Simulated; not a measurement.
## 1,3-hydrogen shift

Start structure (C3H5F, closed shell), relaxed at PBE0-D4/def2-TZVP:

| atom | x (Å) | y (Å) | z (Å) |
| --- | --- | --- | --- |
| H1 | 0.3765 | -1.4040 | -0.7877 |
| C2 | 0.7162 | -0.3695 | -0.8085 |
| C3 | -0.0363 | 0.4482 | 0.1698 |
| F4 | 0.3661 | 1.7340 | 0.1631 |
| C5 | -0.9980 | 0.0741 | 0.9946 |
| H6 | 1.7857 | -0.3410 | -0.5833 |
| H7 | 0.5828 | 0.0292 | -1.8179 |
| H8 | -1.3276 | -0.9548 | 1.0065 |
| H9 | -1.4655 | 0.7839 | 1.6634 |

The step: C₃H₅F (C=C(C)F) → C₃H₅F (C=C(C)F); bonds formed: H1–C5; bonds broken: H1–C2. Basis: def2-TZVPP and def2-QZVPP; cores frozen in the correlated methods. Extrapolation: Hartree–Fock as exp(−7.88 √X), correlation as X^−2.97. Energies below are by CCSD(T) at an estimated basis limit (MP2 extrapolated from triple and quadruple zeta, plus CCSD(T) − MP2 in triple zeta).

Question: What are the electronic barrier and the energy of the step, from the start structure to the end structure? (Judge from chemistry; the value comes from the calculation.)

Answer: By the calculation: Barrier 82.09 kcal/mol; step energy 0.00 kcal/mol (both ends alike: a degenerate step); reverse barrier, their difference, 82.09 kcal/mol. Barrier and step energy count from the start structure, the reverse barrier from the end structure.

The saddle point: One imaginary mode of 1785i cm⁻¹.
| pair | start (Å) | saddle (Å) | end (Å) |
| --- | --- | --- | --- |
| H1–C5 | 2.69 | 1.47 | 1.09 |
| H1–C2 | 1.09 | 1.47 | 2.69 |

Zero-point energy (harmonic, PBE0-D4): ZPE is 45.37 kcal/mol at the start and 41.98 kcal/mol at the saddle, so the barrier goes from 82.09 to 78.69 kcal/mol.

First-order rate constant out of the start structure at 698 K by transition-state theory, with harmonic vibrational free energies alone and no tunnelling: ΔA‡ = 80.09 kcal/mol, so k = (kB T/h) exp(−ΔA‡/kB T) ≈ 10^-12 s⁻¹ (an order of magnitude at best: rotation, the number of equivalent paths and anharmonicity are left out).

No T1 diagnostic of these runs exceeds 0.013. The restricted Hartree–Fock reference is unstable towards an unrestricted one at one or more of these structures.

For scale, one of the runs: CCSD(T)/def2-TZVPP, 194 basis functions, launched by `dft run in.yaml --threads 2 --pin off --events-out ev --progress --plain --max-ram 4352MiB`. Time: 48 s of wall clock on 2 CPU threads of an Intel Xeon Platinum 8488C; the host was shared. Peak host memory: 2.4 GiB.
